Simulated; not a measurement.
**Which isomer of C2H2FS gives these data?**

These gas-phase data were calculated for one isomer of C2H2FS at PBE0-D3(BJ)/def2-SVP (harmonic, unscaled wavenumbers; equilibrium rotational constants with average atomic masses):

* rotational constants: 17.25, 3.791, 3.108 GHz
* all wavenumbers above 1500 cm⁻¹: 3214, 3157, 1571

Candidates:

(1) `C=C(F)[S]`, a doublet
(2) `F/C=C/[S]`, a doublet
(3) `F/C=C\[S]`, a doublet

Assign the data to one candidate and say why. Where the bands don't settle it, estimate the moments of inertia from typical bond lengths.

Candidate (3). The rotational constants decide: (1) would give 10.93, 5.191, 3.52 GHz; (2) would give 53.56, 2.588, 2.469 GHz.

The same quantities for all candidates:

|  | rotational constants (GHz) | wavenumbers above 1500 cm⁻¹ | E above the lowest, PBE0-D3(BJ)/def2-SVP (kcal/mol) |
| --- | --- | --- | --- |
| (1) | 10.93, 5.191, 3.52 | 3321, 3186 | 0.0 |
| (2) | 53.56, 2.588, 2.469 | 3229, 3157, 1565 | 0.2 |
| (3) | 17.25, 3.791, 3.108 | 3214, 3157, 1571 | 1.6 |

Harmonic stretches to hydrogen usually lie a few per cent above observed fundamentals. Open shells are spin-unrestricted. Programs: an electronic-structure code.

Timing: 6 timed runs behind this (inputs of 6 atoms) took 69 s to 2.9 min of wall time each (median 2 min), on one thread of AMD EPYC (Zen 3). Launch command: `dft run input.yaml --threads 1 --pin off --max-ram 2610MiB --events-out events.jsonl --progress --plain --runs-dir runs`. The hosts were shared with other jobs. The program was a development build.
